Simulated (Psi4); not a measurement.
**SiH4O (Si(OH)H3) at PBE0/cc-pVTZ**

Aim: the vertical singlet–triplet gap of SiH4O (Si(OH)H3) at PBE0/cc-pVTZ, from 2 runs. 

The results are computed with Psi4 1.11.

### Step 1. The molecule

SiH4O: 6 atoms, total charge 0, spin state singlet. As SMILES, `[H][Si]([H])([H])O`. The coordinates come from a GFN2-xTB relaxation.

Bond lengths: Si1–O2 1.625 Å, O2–H3 0.953 Å, Si1–H4 1.464 Å, Si1–H5 1.464 Å, Si1–H6 1.453 Å. Angles: Si1–O2–H3 122.4°, O2–Si1–H4 110.3°, O2–Si1–H5 110.3°, O2–Si1–H6 101.4°, H4–Si1–H5 108.8°, H4–Si1–H6 112.9°, H5–Si1–H6 112.9°.

### Step 2. The energy at PBE0/cc-pVTZ

Contents of input.dat:

```
memory 1.6 GB

molecule molecule1 {
  0 1
  Si    -0.059940    -0.114970    -0.407910
  O     -0.059540    -0.091910     1.217130
  H      0.327320     0.620940     1.717260
  H      1.313150    -0.112770    -0.916850
  H     -0.760380     1.058380    -0.933190
  H     -0.760600    -1.359670    -0.676430
  symmetry c1
  no_reorient
  no_com
}

set basis cc-pVTZ
set puream true
set e_convergence 1e-09
set d_convergence 1e-08
set scf_type pk
set dft_radial_points 99
set dft_spherical_points 590

E, wfn = energy("pbe0", return_wfn=True)
oeprop(wfn, "MAYER_INDICES", "DIPOLE", "MULLIKEN_CHARGES", title="PBE0")
```

On the command line:

```sh
$ psi4 -i input.dat -o output.dat -n 1
```

output.dat:

```text
[...]
  Running in c1 symmetry.
[...]
  Nuclear repulsion =   65.669477756288146
[...]
  Multiplicity = 1
[...]
  Nalpha       = 13
  Nbeta        = 13
[...]
    Number of basis functions: 120
[...]
   @RKS iter   1:  -366.81562457124494   -2.71508e-01   5.75065e-03 ADIIS/DIIS
[...]
   @RKS iter  10:  -366.98197479997947   -2.10321e-12   1.90953e-09 DIIS
[...]
    Orbital Energies [Eh]
    ---------------------
    Doubly Occupied:
       1A    -66.268467     2A    -19.205196     3A     -5.336514
       4A     -3.671731     5A     -3.669740     6A     -3.669704
       7A     -1.034606     8A     -0.593384     9A     -0.486432
      10A     -0.397592    11A     -0.396206    12A     -0.340025
      13A     -0.317566
[...]
  @RKS Final Energy:  -366.98197479997947
   => Energetics <=
    Nuclear Repulsion Energy =             65.6694777562881455
    One-Electron Energy =                -637.9646086650598136
    Two-Electron Energy =                 228.6550865253747986
    DFT Exchange-Correlation Energy =     -23.3419304165826098
    Empirical Dispersion Energy =           0.0000000000000000
    VV10 Nonlocal Energy =                  0.0000000000000000
    Total Energy =                       -366.9819747999794117
[...]
 Multipole Moments:
 ------------------------------------------------------------------------------------
     Multipole            Electronic (a.u.)      Nuclear  (a.u.)        Total (a.u.)
 ------------------------------------------------------------------------------------
 L = 1.  Multiply by 2.5417464519 to convert [e a0] to [Debye]
 Dipole X            :          2.4972692           -2.2600935            0.2371756
 Dipole Y            :          4.4751141           -4.0401967            0.4349175
 Dipole Z            :         -6.0251213            6.0794190            0.0542977
 Magnitude           :                                                    0.4983510
[...]
  Mulliken Charges: (a.u.)
   Center  Symbol    Alpha    Beta     Spin     Total
       1    SI     6.85474  6.85474  0.00000  0.29053
       2     O     4.16906  4.16906  0.00000 -0.33812
       3     H     0.40373  0.40373  0.00000  0.19254
       4     H     0.52915  0.52915  0.00000 -0.05830
       5     H     0.52896  0.52896  0.00000 -0.05792
       6     H     0.51437  0.51437  0.00000 -0.02873
   Total alpha = 13.00000, Total beta = 13.00000, Total charge =  0.00000
  Mayer Bond Indices:
[...]
```

Wall time 14 s (1 thread of AMD EPYC 9R45 (Zen 5), shared host); peak memory 0.92 GiB.

### Step 3. The triplet

Contents of run_ase.py:

```python
import numpy as np
from ase.calculators.psi4 import Psi4
from ase import Atoms

a = Atoms(['Si', 'O', 'H', 'H', 'H', 'H'], positions=[
    [-0.059940, -0.114970, -0.407910],
    [-0.059540, -0.091910, 1.217130],
    [0.327320, 0.620940, 1.717260],
    [1.313150, -0.112770, -0.916850],
    [-0.760380, 1.058380, -0.933190],
    [-0.760600, -1.359670, -0.676430],
])
calc = Psi4(atoms=a, method='pbe0', basis='cc-pVTZ', memory='1600MB', num_threads=1, charge=0, multiplicity=3, label='psi4-calc', reference='uks')
calc.psi4.set_options({'puream': True, 'e_convergence': 1e-09, 'd_convergence': 1e-08, 'scf_type': 'pk', 'dft_radial_points': 99, 'dft_spherical_points': 590, 'maxiter': 200})
a.calc = calc

print(f'energy: {a.get_potential_energy():.6f} eV')
```

On the command line:

```sh
$ python run_ase.py
```

psi4-calc.dat:

```text
[...]
  Running in c1 symmetry.
[...]
  Nuclear repulsion =   65.669477756288146
[...]
  Multiplicity = 3
[...]
  Nalpha       = 14
  Nbeta        = 12
[...]
    Number of basis functions: 120
[...]
   @UKS iter   1:  -366.54831391767306   -4.19705e-03   5.64561e-03 ADIIS/DIIS
[...]
   @UKS iter  16:  -366.73102407092637   -6.19593e-12   4.32801e-09 DIIS
[...]
   @S^2 Observed:                2.009411305E+00
[...]
    Orbital Energies [Eh]
    ---------------------
    Alpha Occupied:
       1A    -66.289641     2A    -19.316479     3A     -5.358556
       4A     -3.694151     5A     -3.693778     6A     -3.690309
       7A     -1.136005     8A     -0.656181     9A     -0.549769
      10A     -0.498484    11A     -0.465275    12A     -0.404161
      13A     -0.372101    14A     -0.087653
    Alpha Virtual:
      15A      0.033550    16A      0.045374    17A      0.051784
      18A      0.071359    19A      0.176373    20A      0.184687
      21A      0.199786    22A      0.203383    23A      0.224383
      24A      0.274944    25A      0.285408    26A      0.298799
[...]
  @UKS Final Energy:  -366.73102407092637
   => Energetics <=
    Nuclear Repulsion Energy =             65.6694777562881455
    One-Electron Energy =                -636.6457308142934153
    Two-Electron Energy =                 227.4915275499177767
    DFT Exchange-Correlation Energy =     -23.2462985628389696
    Empirical Dispersion Energy =           0.0000000000000000
    VV10 Nonlocal Energy =                  0.0000000000000000
    Total Energy =                       -366.7310240709263667
[...]
 Multipole Moments:
 ------------------------------------------------------------------------------------
     Multipole            Electronic (a.u.)      Nuclear  (a.u.)        Total (a.u.)
 ------------------------------------------------------------------------------------
 L = 1.  Multiply by 2.5417464519 to convert [e a0] to [Debye]
 Dipole X            :         -0.1412455            0.3078006            0.1665550
 Dipole Y            :         -0.2535340            0.5432950            0.2897610
 Dipole Z            :          1.5041801           -1.3312588            0.1729213
 Magnitude           :                                                    0.3763027
[...]
```

On the terminal:

```text
energy: -9979.259463 eV
```

Run time: 28 s. Hardware: 1 thread of AMD EPYC 9R45 (Zen 5), shared host; peak memory 0.96 GiB.

### Step 4. Summary of results

Level: PBE0/cc-pVTZ.

```
                                        quantity          value
                           singlet: total energy  -366.98197 Eh
                          singlet: dipole moment         1.27 D
                            singlet: HOMO energy       -8.64 eV
                            singlet: LUMO energy        0.25 eV
                          singlet: HOMO–LUMO gap        8.89 eV
                           triplet: total energy  -366.73102 Eh
                          triplet: dipole moment         0.96 D
     triplet: HOMO energy (highest over α and β)       -2.39 eV
                                   triplet: ⟨S²⟩          2.009
vertical energy of the triplet above the singlet       6.829 eV
```

**Reading.** At this shape the triplet lies 6.83 eV (157 kcal/mol) above the singlet. Mulliken charges (singlet) run from -0.34 on O2 to +0.29 on Si1; they depend strongly on the basis.
